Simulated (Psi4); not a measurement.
Cl (SMILES [Cl]), doublet. Base run: PBE0/cc-pVDZ in Psi4.

Geometry (Å):
```xyz
1

Cl     0.0000     0.0000     0.0000
```
Charge 0, spin multiplicity 2.
Orbitals are unrestricted.
All else is at Psi4's defaults (density fitting).
Base energy -459.99034 Eh.

Variants of this job, named by their change:

```
change                         ΔE vs base (kcal/mol)  <S^2>  SCF cycles
-----------------------------  ---------------------  -----  ----------
base                                           0.000  0.752           8
charge = -1; multiplicity = 1                    ___  0.000           8
charge = 1; multiplicity = 3                     ___    ___           7
charge = 1; multiplicity = 1                   351.6  0.000           6
charge = 2; multiplicity = 2                   918.4  0.753           6
charge = 0; multiplicity = 6                   931.1  8.751           7
charge = 0; multiplicity = 4                   468.2  3.753           7
```

Task: Some entries are withheld; supply them.

Result: 
- charge = -1; multiplicity = 1, ΔE vs base (kcal/mol): -68.5
- charge = 1; multiplicity = 3, ΔE vs base (kcal/mol): 298.8
- charge = 1; multiplicity = 3, <S^2>: 2.003

Open shells are given as the SCF converged; they aren't shown to be the lowest states, and a large step between rows can be another state.

All states are at the same geometry, so the differences are vertical. Another spin state of an ion may lie lower. Anions depend strongly on diffuse functions, and one that lies above the neutral species isn't bound at this level. The neutral quartet and sextet promote electrons beyond the 3p shell, into diffuse orbitals that cc-pVDZ lacks, so both rows lie far above the atom's real states of those spins. A row whose <S^2> is well above S(S+1) is a mixture of spin states.
